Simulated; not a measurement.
Which method gave which barrier?

Saddle point of C$_{2}$H$_{6}$O$_{3}$, singlet (C₂H₄O₂ (CC(=O)O) + H₂O → C₂H₄O₂ (CC(=O)O) + H₂O; bonds formed: H1–O7, O5–H6; bonds broken: H1–O2, H6–O7), PBE0-D4/def2-TZVP structure:

H1  (-0.039, 1.052, -1.303)
O2  (-0.033, -0.195, -1.124)
C3  (-0.083, -0.308, 0.137)
C4  (-0.070, -1.677, 0.731)
O5  (-0.125, 0.695, 0.909)
H6  (-0.103, 1.672, 0.115)
O7  (-0.112, 2.166, -0.948)
H8  (-0.663, -2.356, 0.120)
H9  (-0.433, -1.655, 1.757)
H10  (0.960, -2.043, 0.729)
H11  (0.700, 2.650, -1.123)
(Å)

Basis: def2-TZVPP, with def2-QZVPP for the basis limit; cores frozen in the correlated methods. Extrapolation: Hartree–Fock as exp(−7.88 √X), correlation as X^−2.97. Four methods, as single points on the PBE0-D4 structures, gave these electronic barriers from the start structure: 8.49, 11.41, 13.05, 26.09 kcal/mol.

**Question.** The methods were, in alphabetical order, HF, MP2, PBE-D4, PBE0-D4. Which gave which? (A judgement: the text doesn't fix the answer.)

**Answer.** By the calculation: PBE-D4 8.49; PBE0-D4 11.41; MP2 13.05; HF 26.09 kcal/mol. For comparison, CCSD(T) at an estimated basis limit (MP2 extrapolated from triple and quadruple zeta, plus CCSD(T) − MP2 in triple zeta) gives 15.18 kcal/mol.

No T1 diagnostic of these runs exceeds 0.016.

For scale, one of the runs: CCSD(T)/def2-TZVPP, 239 basis functions, launched by `dft run in.yaml --threads 4 --pin off --events-out ev --progress --plain --max-ram 9574MiB`. Hardware: 4 CPU threads of an AMD EPYC 9R45, shared host. Wall time 43 s; peak host memory 5.1 GiB.
